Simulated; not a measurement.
**Si–GeH₃, doublet: vertical spin and charge gaps**

Geometry (PBE0/def2-TZVP stationary point for this spin, not checked as a minimum):

```yaml
atoms:
  - { symbol: Si, position_ang: [0.0063, 0.0000, 1.7815] }
  - { symbol: Ge, position_ang: [0.0015, 0.0000, -0.6387] }
  - { symbol: H, position_ang: [-1.5105, 0.0000, -0.9813] }
  - { symbol: H, position_ang: [0.6125, 1.2449, -1.3153] }
  - { symbol: H, position_ang: [0.6125, -1.2449, -1.3153] }
```

Basis cc-pVDZ. Correlated methods freeze the noble-gas cores and the filled d shells of p-block atoms. Prefix R: restricted or restricted open-shell reference; prefix U: unrestricted. No spin–orbit coupling is included, and no scalar relativity.

Gaps are energies of the second state less the first, at fixed atoms, for a selection of the levels run; each method lands on the state that its own search finds for that charge and spin.

Unrestricted rows (U, and Kohn–Sham where it breaks symmetry) aren't spin-pure: their determinants' ⟨S²⟩ exceeds S(S+1) by up to 0.38, so they mix in states of higher spin, at the starting point too. For open shells CISD is restricted-active-space CI with the open shells as a complete middle space. A value is left out where its run failed or describes another state than the reference as far as symmetry and spin tell, or, spin-broken singlets apart, can't be checked.

Question: PBE gives 7.683 eV for removing an electron, to the singlet. Estimate what UCCSDT(Q) gives in cc-pVDZ.

Answer: UCCSDT(Q) in cc-pVDZ gives 7.562 eV, so against it PBE is off by 0.121 eV, of which a good part can be the reference's own basis and frozen-core error.

| level | gap (eV) | error (meV) | ⟨S²⟩ where 0.1 over S(S+1) (first / second) |
| --- | --- | --- | --- |
| UHF | 7.332 | -230 | 0.94 / 0.38 |
| UMP2 | 7.663 | 101 | 0.92 / 0.35 |
| CISD | 7.534 | -28 | – / – |
| BCCD(T) | 7.564 | 2 | – / – |
| UCCSDT | 7.564 | 2 | 0.92 / 0.35 |
| r2SCAN | 7.898 | 336 | – / – |
| PBE0 | 7.828 | 266 | – / – |
| wB97M-V | 7.548 | -14 | – / – |
| B2PLYP | 7.637 | 75 | – / – |
| RPA-PBE | 7.716 | 154 | – / – |

Question: PBE gives 8.768 eV for removing an electron, to the triplet. Estimate what UCCSDT(Q) gives in cc-pVDZ.

Answer: UCCSDT(Q) in cc-pVDZ gives 8.627 eV, so against it PBE is off by 0.141 eV, of which a good part can be the reference's own basis and frozen-core error.

| level | gap (eV) | error (meV) | ⟨S²⟩ where 0.1 over S(S+1) (first / second) |
| --- | --- | --- | --- |
| UMP2 | 8.445 | -182 | 0.92 / – |
| UCCSD(T) | 8.625 | -2 | 0.92 / – |
| BCCD(T) | 8.628 | 1 | – / – |
| UCCSDT | 8.625 | -2 | 0.92 / – |
| r2SCAN | 8.793 | 166 | – / – |
| PBE0 | 8.830 | 203 | – / – |
| B3LYP | 8.875 | 248 | – / – |
| wB97M-V | 8.821 | 194 | – / – |
| B2PLYP | 8.729 | 102 | – / – |

Quartet less doublet: 0.941 eV at UCCSDT(Q).

```
   level  gap (eV)  error (meV)  ⟨S²⟩ where 0.1 over S(S+1) (first / second)
     UHF     0.501         -440                                     0.94 / –
    UMP2     0.729         -212                                     0.92 / –
   UCCSD     0.932           -9                                     0.92 / –
UCCSD(T)     0.939           -2                                     0.92 / –
  UCCSDT     0.941            0                                     0.92 / –
  r2SCAN     0.910          -31                                        – / –
    PBE0     1.040           99                                        – / –
   B3LYP     1.272          331                                        – / –
  B2PLYP     1.157          216                                        – / –
 RPA-PBE     1.150          209                                        – / –
```

In so small a basis the reference is far from its limit while semilocal and hybrid functionals are nearer theirs (RPA and double hybrids share part of the reference's basis error), so the functionals' errors here hold much of the reference's basis and frozen-core error, which can add to them or hide them.

Full CI isn't at hand for all of this; UCCSDT(Q) serves as the reference, and is uncertain by the last step of the cluster series or more. The frozen core follows each run's orbitals, which can shift R against U totals by a few meV for light atoms and by up to 0.1 eV past Ca.

Cost: 99 timed runs behind this (inputs of 5 atoms) took 1.9 s to 4.3 min of wall time each (median 14 s), on one thread of Intel Xeon Platinum 8259CL. For example: PBE0/cc-pVDZ (7 runs), 2.9 to 20 s each; B2PLYP/cc-pVDZ (6 runs), 3.1 to 14 s each; r2SCAN0/cc-pVDZ, 11 s; BCCD(T)/cc-pVDZ (6 runs), 3 to 30 s each; CCSD(T)/cc-pVDZ (12 runs), 3.3 to 68 s each; CCSDT(Q)/cc-pVDZ (12 runs), 14 s to 4.3 min each. Launch command: `dft run in.yaml --threads 1 --pin off --events-out ev --progress --plain --max-ram 2393MiB`. The times give a sense of scale, and aren't a controlled comparison. The hosts were shared, so the times are rough. The program was a development build.
